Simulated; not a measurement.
This script for a single point from an input written key by key of C₂H₃N, SMILES C#CN with the program through its Python package holds a mistake.

`c2h3n.py`
```python
"""C2H3N through the session interface."""

import dft as az
import numpy as np


def main() -> None:
    deck = {
        "crystal": {
            "periodic": [False, False, False],
            "atoms": [
                {"symbol": "C", "position_ang": [-1.1828, -0.5243, -0.709]},
                {"symbol": "C", "position_ang": [-0.2423, -0.2101, -0.1077]},
                {"symbol": "N", "position_ang": [0.937, 0.1242, 0.627]},
                {"symbol": "H", "position_ang": [-2.0385, -0.7175, -1.2675]},
                {"symbol": "H", "position_ang": [1.7438, 0.4321, 0.0396]},
                {"symbol": "H", "position_ang": [0.8248, 0.8316, 1.3714]},
            ],
        },
        "basis": {"gaussian": {"orbitals": "cc-pVDZ"}},
        "hamiltonian": {"xc": {"name": "B97M-V"}},
        "output": {"forces": True},
        "spin": 1,
    }
    session = az.Session.from_dict(deck)
    report = session.plan(threads=1).execute().report

    print("reference energy %16.6f eV" % report["reference_energy_ev"])
    print("total energy     %16.6f eV" % report["free_energy_ev"])
    print("occupied orbitals outside the frozen core (up, down):", report["n_occupied"], " frozen:", report["n_frozen"], " virtual:", report["n_virtual"])
    symbols = ["C", "C", "N", "H", "H", "H"]
    state = report["mean_field"]["state"]
    print(f"mean field: {state['energy']['hartree']:.7f} Ha, <S^2> = {abs(state['spin_squared']):.4f}, stability: {state.get('stability', {}).get('kind')}")

    print("forces (eV/A)")
    for symbol, f in zip(symbols, report["forces_ev_ang"]):
        print(f"  {symbol:2s} {f[0]:9.4f} {f[1]:9.4f} {f[2]:9.4f}")
    charges = report["charge_distribution"]
    dipole = np.array(charges["dipole_moment_e_ang"]) * 4.803205
    print("dipole (D): {:.3f} {:.3f} {:.3f}, length {:.3f}".format(*dipole, np.linalg.norm(dipole)))
    print("atom  Mulliken   Lowdin")
    for symbol, m, l in zip(symbols, charges["mulliken_charges_e"], charges["lowdin_charges_e"]):
        print(f"{symbol:4s} {m:9.3f} {l:8.3f}")


if __name__ == "__main__":
    main()
```

```console
$ python c2h3n.py
Traceback (most recent call last):
  File "c2h3n.py", line 47, in <module>
    main()
    ~~~~^^
  File "c2h3n.py", line 25, in main
    session = az.Session.from_dict(deck)
dft.RefusalError: spin: unknown field `spin`, expected one of crystal, accuracy, basis, kpoints, hamiltonian, magnetization, projection, total_charge, correlation, batch, efield, external_charges, scf, relax, neb, saddle, md, ramp, phonons, dielectric, real_time, elastic, magnetic_configurations, gw, evaluate, workflow, output, checkpoint, execution
```

Find the fault and give the corrected script.

The fault: unknown key. The correction:

```diff
--- before
+++ after
@@ -22,3 +22,2 @@
         "output": {"forces": True},
-        "spin": 1,
     }
```

With that change:

`python c2h3n.py` gives:
```text
reference energy     -3610.170353 eV
total energy         -3610.170353 eV
occupied orbitals outside the frozen core (up, down): [11, 11]  frozen: 0  virtual: [46, 46]
mean field: -132.6713134 Ha, <S^2> = 0.0000, stability: minimum
forces (eV/A)
  C    -4.2698   -1.4361   -2.6855
  C     7.7643    3.0014    4.7539
  N    -0.9479   -0.2536   -1.1403
  H    -0.8539   -0.3278   -0.5289
  H    -1.2593   -0.4275    0.3590
  H    -0.4334   -0.5563   -0.7583
dipole (D): 0.938 1.538 0.185, length 1.811
atom  Mulliken   Lowdin
C        0.060   -0.079
C        0.006   -0.172
N       -0.288    0.213
H       -0.017    0.008
H        0.121    0.019
H        0.118    0.011
```

What to keep in mind:
- Total energies depend on the basis set; only differences at equal settings carry meaning.
- The geometry is a force-field or estimated start, not a minimum of this method, and the basis set is short of its limit.
- The Löwdin charges here are taken after orthogonalising the functions within each atom; they differ from plain Löwdin charges, and their signs can be unphysical.
- Timing: 4.5 s on 1 thread of Arm Neoverse V1, with other jobs on the host, peak memory 0.17 GiB.
